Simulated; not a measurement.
# A barrier at the coupled-cluster level

Start structure (CH$_{6}$SSi, closed shell), relaxed at PBE0-D4/def2-TZVP:

Si1  (-0.648, -0.306, 0.342)
H2  (-0.373, -0.912, 1.671)
S3  (-0.651, -1.821, -1.173)
H4  (0.612, -2.214, -0.940)
H5  (-2.040, 0.212, 0.322)
C6  (0.584, 1.050, -0.004)
H7  (0.385, 1.515, -0.971)
H8  (0.529, 1.820, 0.771)
H9  (1.603, 0.656, -0.017)
(Å)

The step: CH₆SSi ([CH3][SiH2][SH]) → CH₄SSi ([CH3][SiH][S]) + H₂; bonds formed: H2–H4; bonds broken: Si1–H2, S3–H4. Program: an electronic-structure code. Basis: def2-TZVPP and def2-QZVPP. Cores are frozen in the correlated methods. Extrapolation: Hartree–Fock as exp(−7.88 √X), correlation as X^−2.97. Energies below are by CCSD(T) at an estimated basis limit (MP2 extrapolated from triple and quadruple zeta, plus CCSD(T) − MP2 in triple zeta).

Question: What are the electronic barrier and the energy of the step, from the start structure to the end structure? (Judge from chemistry; the value comes from the calculation.)

Answer: The calculation gives: Barrier 213.9 kJ/mol; step energy 120.6 kJ/mol (uphill); reverse barrier, their difference, 93.4 kJ/mol. Barrier and step energy count from the start structure, the reverse barrier from the end structure.

The saddle point: One imaginary mode of 1135i cm⁻¹.
| pair | start (Å) | saddle (Å) | end (Å) |
| --- | --- | --- | --- |
| H2–H4 | 3.08 | 0.97 | 0.75 |
| Si1–H2 | 1.49 | 1.71 | 3.22 |
| S3–H4 | 1.34 | 1.88 | 3.61 |

Zero-point energy (harmonic, PBE0-D4): ZPE is 165.8 kJ/mol at the start and 158.8 kJ/mol at the saddle, so the barrier goes from 213.9 to 207.0 kJ/mol.

First-order rate constant out of the start structure at 698 K by transition-state theory, with harmonic vibrational free energies alone and no tunnelling: ΔA‡ = 213.4 kJ/mol, so k = (kB T/h) exp(−ΔA‡/kB T) ≈ 10^-3 s⁻¹ (an order of magnitude at best: rotation, the number of equivalent paths and anharmonicity are left out).

The T1 diagnostic stays at or below 0.017.

Labels in which every atom is bracketed show which atoms are joined, not bond orders.

For scale, one of the runs: CCSD(T)/def2-TZVPP, 199 basis functions, launched by `dft run in.yaml --threads 2 --pin off --events-out ev --progress --plain --max-ram 4352MiB`. Time: 47 s of wall clock on 2 CPU threads of an Arm Neoverse V2; the host was shared. Peak host memory: 2.2 GiB.
